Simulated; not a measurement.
Input file:

```yaml
crystal:
  periodic: [false, false, false]
  atoms:
    - {symbol: C, position_ang: [0.000000, -0.152098, 0.000000]}
    - {symbol: H, position_ang: [0.000000, 0.906209, -1.297450]}
    - {symbol: H, position_ang: [0.000000, 0.906209, 1.297450]}
basis:
  gaussian: {orbitals: cc-pVDZ}
magnetization: {spin_polarized: false}
hamiltonian: {xc: {name: B3LYP}}
correlation: {method: ccsd_t, electrons: all, diis_vectors: 2}
output: {forces: true}
```

```sh
$ dft run in.yaml --threads 1 --pin off --events-out ev --progress --plain --max-ram 2393MiB
```

Output:

```
226 factors; integrals over basis functions are off by at most 6.2e-4 eV
mean field evaluation 1: about -1061.3759 eV, gradient 4.2e0 eV
mean field evaluation 2: about -1061.3755 eV, gradient 4.2e0 eV
mean field evaluation 4: about -1061.4073 eV, gradient 2.5e0 eV
mean field evaluation 8: about -1061.4314 eV, gradient 5.8e-3 eV
mean field -1061.43136297 eV, -39.0068831253 hartree, gradient 3.1e-6 eV, S^2 0.000000; 0 other end points of the search recorded, 0 dependent functions left out; unrestricted orbitals would lower it
mean field evaluation 16: about -1053.5407 eV, gradient 7.1e0 eV
reference -1053.39479773 eV, -38.7115448001 hartree; 4, 4 occupied and 20, 20 virtual orbitals, 226 factors
second order -3.88733652 eV of doubles, -0.20410581 eV of singles
cycle   1  -4.53349770 eV  change   -4.5e-1 eV  update   8.5e-2
cycle   2  -4.86313533 eV  change   -3.3e-1 eV  update   3.9e-2
cycle   3  -4.96921068 eV  change   -1.1e-1 eV  update   1.6e-2
cycle   4  -4.97699874 eV  change   -7.8e-3 eV  update   4.6e-3
cycle   5  -4.97708113 eV  change   -8.2e-5 eV  update   2.4e-3
cycle   6  -4.97787273 eV  change   -7.9e-4 eV  update   1.0e-3
cycle   7  -4.97697089 eV  change    9.0e-4 eV  update   4.3e-4
cycle   8  -4.97658888 eV  change    3.8e-4 eV  update   1.9e-4
cycle   9  -4.97634624 eV  change    2.4e-4 eV  update   7.7e-5
cycle  10  -4.97618551 eV  change    1.6e-4 eV  update   4.5e-5
cycle  11  -4.97611096 eV  change    7.5e-5 eV  update   2.2e-5
cycle  12  -4.97610391 eV  change    7.1e-6 eV  update   1.0e-5
cycle  13  -4.97609861 eV  change    5.3e-6 eV  update   5.8e-6
cycle  14  -4.97610223 eV  change   -3.6e-6 eV  update   2.2e-6
perturbative correction -0.18625748 eV, -0.0068448362 hartree
the calculation of the forces begins
Total energy: -1058.55715745 eV, -38.9012580204 hartree
Atom 0 at     0.000000    -0.152098     0.000000 Å, force    -0.000000     3.882724    -0.000000 eV/Å
Atom 1 at     0.000000     0.906209    -1.297450 Å, force     0.000000    -1.941362     2.922536 eV/Å
Atom 2 at     0.000000     0.906209     1.297450 Å, force    -0.000000    -1.941362    -2.922536 eV/Å
Dipole moment:     0.000000     0.082848    -0.000000 e Å
```

Forces (eV/Å):
```
C    0.000  3.883  0.000
H    0.000 -1.941  2.923
H    0.000 -1.941 -2.923
```

Ran on 1 thread of Arm Neoverse V2, shared host: 0.54 s wall, 0.07 GiB peak host memory.
